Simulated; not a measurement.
Input: A basis named .json is the Basis Set Exchange file of that set.

Input:
```yaml
crystal:
  periodic: [false, false, false]
  atoms:
    - {symbol: O, position_ang: [-0.00000000, -0.00000000, -1.69736936]}
    - {symbol: C, position_ang: [-0.00000000, -0.00000000, -0.56804329]}
    - {symbol: S, position_ang: [0.00000000, 0.00000000, 1.06170091]}
basis:
  gaussian:
    orbitals: def2-QZVPP.json
hamiltonian:
  xc: {name: PBE0}
total_charge: 1
magnetization: {spin_polarized: true, initial_magnetization: 1}
```

Predict the final energy.

-510.94458 Eh (PBE0/def2-QZVPP). The basis has 184 functions.
